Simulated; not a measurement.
This session for a ranking of conformers of C3H4ClF, SMILES C=C(Cl)CF with the DFT code, driven from Python holds a mistake.

The cells in order, each with its output:

**Cell 1**
```python
import dft
from rdkit import Chem
from rdkit.Chem import AllChem
```

**Cell 2**
```python
rd = Chem.AddHs(Chem.MolFromSmiles("C=C(Cl)CF"))
ids = list(AllChem.EmbedMultipleConfs(rd, numConfs=20, randomSeed=512, pruneRmsThresh=0.4))
field = [energy for _, energy in AllChem.MMFFOptimizeMoleculeConfs(rd)]
distinct = {round(e, 2): i for i, e in zip(ids, field)}
chosen = sorted(distinct.items())[:5]
found = []
for force_field, index in chosen:
    molecule = dft.Crystal.molecule()
    for atom, xyz in zip(rd.GetAtoms(), rd.GetConformer(index).GetPositions()):
        molecule = molecule.atom(atom.GetSymbol(), xyz.round(5).tolist())
    calc = molecule.calculation().basis(gaussian="6-31G*").functional("pbe0")
    found.append(calc.run().report()["free_energy_ev"])
print("conformer   MMFF (kcal/mol)   this level (eV)")
for (force_field, index), e in zip(chosen, found):
    print(f"{index:9d} {force_field - chosen[0][0]:17.2f} {(e - min(found)):17.3f}")
```
Output:
```text
Traceback (most recent call last):
  File "<cell 2>", line 12, in <module>
    found.append(calc.run().report()["free_energy_ev"])
                 ~~~~~~~~~~~~~~~~~^^
TypeError: 'dict' object is not callable
```

Find the fault and give the corrected session.

The fault: report is a dict, not a method. The correction:

```diff
--- before
+++ after
@@
     calc = molecule.calculation().basis(gaussian="6-31G*").functional("pbe0")
-    found.append(calc.run().report()["free_energy_ev"])
+    found.append(calc.run().report["free_energy_ev"])
 print("conformer   MMFF (kcal/mol)   this level (eV)")
```

The cells in order, each with its output:

(earlier cells as before)

```python
rd = Chem.AddHs(Chem.MolFromSmiles("C=C(Cl)CF"))
ids = list(AllChem.EmbedMultipleConfs(rd, numConfs=20, randomSeed=512, pruneRmsThresh=0.4))
field = [energy for _, energy in AllChem.MMFFOptimizeMoleculeConfs(rd)]
distinct = {round(e, 2): i for i, e in zip(ids, field)}
chosen = sorted(distinct.items())[:5]
found = []
for force_field, index in chosen:
    molecule = dft.Crystal.molecule()
    for atom, xyz in zip(rd.GetAtoms(), rd.GetConformer(index).GetPositions()):
        molecule = molecule.atom(atom.GetSymbol(), xyz.round(5).tolist())
    calc = molecule.calculation().basis(gaussian="6-31G*").functional("pbe0")
    found.append(calc.run().report["free_energy_ev"])
print("conformer   MMFF (kcal/mol)   this level (eV)")
for (force_field, index), e in zip(chosen, found):
    print(f"{index:9d} {force_field - chosen[0][0]:17.2f} {(e - min(found)):17.3f}")
```

    conformer   MMFF (kcal/mol)   this level (eV)
            1              0.00             0.000
            2              2.16             0.071

The conformers keep their force-field geometries. Hardware and time: 3.6 s on 1 thread of INTEL(R) XEON(R) PLATINUM 8581C CPU @ 2.30GHz (Emerald Rapids), with other jobs on the host, peak memory 0.29 GiB.
